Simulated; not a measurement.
**ScBr₂: from a trial structure to a relaxed crystal**

Computed with DFT PBE, scalar-relativistic, plane waves, PAW. Cutoff 420 eV, Γ-centred k mesh, Gaussian smearing, no spin polarisation in the final step.

The start puts ScBr₂ on the sites of a reported VNi2 cell (Immm, No. 71), with Sc in place of V, Br in place of Ni, at a guessed volume.

```xyz
3
Lattice="-1.7298 2.3990 5.1651 1.7298 -2.3990 5.1651 1.7298 2.3990 -5.1651" Properties=species:S:1:pos:R:3 pbc="T T T"
Sc    0.0000    0.0000    0.0000
Br    0.0000    0.0000    3.4503
Br    0.0000    0.0000    6.8799
```

Cell and atoms relax at zero pressure; the relaxation can't lower the symmetry of the start. After a coarse first stage the cell is made exact in the group found at 0.06 Å.

Formation energies are uncorrected and refer to the elements' standard structures at the same level.

(1) What does it relax into?

(2) What are its volume, energy, density and gap?

Results:

(1) It ends in I4/mmm (No. 139). Conventional cell: a = 3.400 Å, c = 14.930 Å. Around Sc lie 8 Br at 2.91 Å and 4 Sc at 3.40 Å; around Br lie 4 Sc at 2.91 Å and 5 Br at 3.28–3.40 Å.

```
Sc Br
1.0
    -1.69980    1.69980    7.46510
     1.69980   -1.69980    7.46510
     1.69980    1.69980   -7.46510
Sc Br
1 2
Direct
  0.00000 0.00000 0.00000
  0.39019 0.39019 0.00000
  0.60981 0.60981 0.00000
```

(2) The volume per atom is 28.8 Å³. The density is 3.9 g/cm³ and the energy over the elements is -1.39 eV/atom. The gap on the 20×20×20 mesh is 0 eV (a metal).

The final run used a 20×20×20 mesh on its 3-atom cell and 0.10 eV smearing. The k mesh leaves about 4 meV/atom of noise in metals. No dispersion correction is applied, so the spacing between layers, chains or molecules is poorly fixed, and with it the volume and density. Symmetry constrained the relaxation, so the result can be a saddle point.

Cost: 3 runs of about 9.5 core-minutes in all, on Arm Neoverse V2 (shared hosts).